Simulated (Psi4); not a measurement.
# OF2 (oxygen difluoride) at MP3/cc-pVTZ

What is the vertical singlet–triplet gap of OF2 (oxygen difluoride) at MP3/cc-pVTZ? The job is set up through a Python script.

Program for the calculation: Psi4 1.11.

## (1) Starting point

The species is OF2 (3 atoms), meant as a singlet with charge 0. SMILES: `FOF`. Geometry: relaxed at PBE0-D4/def2-TZVP.

Bond lengths: F1–O2 1.381 Å, O2–F3 1.381 Å. Angles: F1–O2–F3 103.9°.

## (2) A single-point energy at MP3/cc-pVTZ

Contents of f2o.xyz:

```xyz
3
F2O
F      0.953290    -0.339960     0.488270
O      0.000520     0.563910     0.062040
F     -0.953810    -0.223960    -0.550310
```

Contents of run.py:

```python
import psi4

psi4.set_memory('2200 MB')
psi4.set_num_threads(1)
psi4.set_output_file('psi4.out', False)

with open('f2o.xyz') as f:
    atoms = ''.join(f.readlines()[2:])
mol = psi4.geometry('0 1\n' + atoms + 'symmetry c1')

psi4.set_options({
    'basis': 'cc-pVTZ',
    'puream': True,
    'e_convergence': 1e-09,
    'd_convergence': 1e-08,
    'scf_type': 'pk',
    'num_frozen_docc': 3,
    'mp_type': 'conv',
})

result, w = psi4.energy('mp3', return_wfn=True)
print(f'mp3 energy: {result:.10f} Eh')
for k, v in sorted(psi4.core.scalar_variables().items()):
    print(f'{k:45s} {v:18.10f}')
```

Command:

```console
python run.py
```

psi4.out:

```text
[...]
  Running in c1 symmetry.
[...]
  Nuclear repulsion =   74.899326329014286
[...]
  Multiplicity = 1
[...]
  Nalpha       = 13
  Nbeta        = 13
[...]
    Number of basis functions: 90
[...]
   @RHF iter   1:  -273.48270589914711   -7.25459e-01   5.28456e-03 ADIIS/DIIS
[...]
   @RHF iter  12:  -273.56223044313083   -3.52429e-12   5.06349e-09 DIIS
[...]
    Orbital Energies [Eh]
    ---------------------
    Doubly Occupied:
       1A    -26.398041     2A    -26.398019     3A    -20.816046
       4A     -1.767281     5A     -1.640804     6A     -1.277513
       7A     -0.825764     8A     -0.808208     9A     -0.807610
      10A     -0.722363    11A     -0.678434    12A     -0.651341
      13A     -0.571271
[...]
  @RHF Final Energy:  -273.56223044313083
   => Energetics <=
    Nuclear Repulsion Energy =             74.8993263290142863
    One-Electron Energy =                -530.1977257740262530
    Two-Electron Energy =                 181.7361690018811373
    Total Energy =                       -273.5622304431308294
[...]
 Multipole Moments:
 ------------------------------------------------------------------------------------
     Multipole            Electronic (a.u.)      Nuclear  (a.u.)        Total (a.u.)
 ------------------------------------------------------------------------------------
 L = 1.  Multiply by 2.5417464519 to convert [e a0] to [Debye]
 Dipole X            :         -0.0176049            0.0256463            0.0080414
 Dipole Y            :         -0.3282271            0.4778271            0.1496000
 Dipole Z            :         -0.0000000           -0.0000000           -0.0000000
 Magnitude           :                                                    0.1498160
[...]
	SCS-MP2 Total Energy (a.u.)        :  -274.29976806394154
	SOS-MP2 Total Energy (a.u.)        :  -274.29134971290085
[...]
	SOS-PI-MP2 Total Energy (a.u.)     :  -274.34743581057546
[...]
	MP2 Total Energy (a.u.)            :  -274.31660476602292
[...]
	SCS-MP3 Total Energy (a.u.)        :  -274.29850049974311
[...]
	MP3 Total Energy (a.u.)            :  -274.31153450922920
[...]
```

Run time: 30 s. Hardware: 1 thread of Intel Xeon at 2.50GHz (Skylake/Cascade Lake), shared host; peak memory 0.72 GiB.

## (3) The triplet

Contents of run.py:

```python
import psi4

psi4.set_memory('2200 MB')
psi4.set_num_threads(1)
psi4.set_output_file('psi4.out', False)

mol = psi4.geometry("""
0 3
F      0.953290    -0.339960     0.488270
O      0.000520     0.563910     0.062040
F     -0.953810    -0.223960    -0.550310
symmetry c1
""")

options = {'reference': 'uhf', 'puream': True, 'e_convergence': 1e-09, 'd_convergence': 1e-08, 'scf_type': 'pk', 'num_frozen_docc': 3, 'maxiter': 100, 'mp_type': 'conv'}
psi4.set_options(options)

result, w = psi4.energy('mp3/cc-pVTZ', return_wfn=True)
print('E =', round(result, 9))
```

Command:

```console
python run.py
```

psi4.out:

```text
[...]
  Running in c1 symmetry.
[...]
  Nuclear repulsion =   74.899326329014286
[...]
  Multiplicity = 3
[...]
  Nalpha       = 14
  Nbeta        = 12
[...]
    Number of basis functions: 90
[...]
   @UHF iter   1:  -273.33136822977372   -5.74121e-01   5.42232e-03 DIIS/ADIIS
[...]
   @UHF iter  24:  -273.43908276338880    1.30740e-12   6.07544e-09 DIIS
[...]
   @S^2 Observed:                2.099879898E+00
[...]
    Orbital Energies [Eh]
    ---------------------
    Alpha Occupied:
       1A    -26.359070     2A    -26.358870     3A    -20.871496
       4A     -1.819366     5A     -1.662710     6A     -1.374359
       7A     -0.910053     8A     -0.904231     9A     -0.865299
      10A     -0.715212    11A     -0.685417    12A     -0.683343
      13A     -0.648760    14A     -0.440702
    Alpha Virtual:
      15A      0.135442    16A      0.635880    17A      0.671359
      18A      0.683225    19A      0.871714    20A      0.896384
      21A      0.913249    22A      0.955800    23A      0.968616
      24A      1.022582    25A      1.091407    26A      1.515856
[...]
  @UHF Final Energy:  -273.43908276338880
   => Energetics <=
    Nuclear Repulsion Energy =             74.8993263290142863
    One-Electron Energy =                -530.3722296881123839
    Two-Electron Energy =                 182.0338205957093010
    Total Energy =                       -273.4390827633887966
  UHF NO Occupations:
  HONO-2 :   12  A 1.9566838
  HONO-1 :   13  A 1.0000000
[...]
 Multipole Moments:
 ------------------------------------------------------------------------------------
     Multipole            Electronic (a.u.)      Nuclear  (a.u.)        Total (a.u.)
 ------------------------------------------------------------------------------------
 L = 1.  Multiply by 2.5417464519 to convert [e a0] to [Debye]
 Dipole X            :          0.0011879            0.0256463            0.0268342
 Dipole Y            :          0.0330765            0.4778271            0.5109036
 Dipole Z            :         -0.0000000           -0.0000000           -0.0000000
 Magnitude           :                                                    0.5116078
[...]
	SCS-MP2 Total Energy (a.u.)        :  -274.12669656184522
	SOS-MP2 Total Energy (a.u.)        :  -274.11466980912343
[...]
	SOS-PI-MP2 Total Energy (a.u.)     :  -274.16663804341067
[...]
	MP2 Total Energy (a.u.)            :  -274.15075006728881
[...]
	SCS-MP3 Total Energy (a.u.)        :  -274.12645785943238
[...]
	MP3 Total Energy (a.u.)            :  -274.14979525763744
[...]
```

Standard output:

```text
E = -274.149795258
```

Wall time 58 s (1 thread of Intel Xeon at 2.50GHz (Skylake/Cascade Lake), shared host); peak memory 0.79 GiB.

## (4) What came out

Level: MP3/cc-pVTZ, 3 core orbitals frozen.

| quantity | value |
| --- | --- |
| singlet: total energy | -274.31153 Eh |
| singlet: HOMO energy (Hartree–Fock orbitals) | -15.55 eV |
| singlet: LUMO energy (Hartree–Fock orbitals) | 4.17 eV |
| singlet: HOMO–LUMO gap (Hartree–Fock orbitals) | 19.71 eV |
| singlet: correlation energy (3 core orbitals frozen) | -749.3 mEh |
| triplet: total energy | -274.14980 Eh |
| triplet: HOMO energy (Hartree–Fock orbitals) (highest over α and β) | -11.99 eV |
| triplet: LUMO energy (Hartree–Fock orbitals) (lowest over α and β) | 0.95 eV |
| triplet: correlation energy (3 core orbitals frozen) | -710.7 mEh |
| triplet: ⟨S²⟩ of the reference determinant | 2.100 |
| vertical energy of the triplet above the singlet | 4.401 eV |

What this shows: At this shape the triplet lies 4.40 eV (101 kcal/mol) above the singlet.
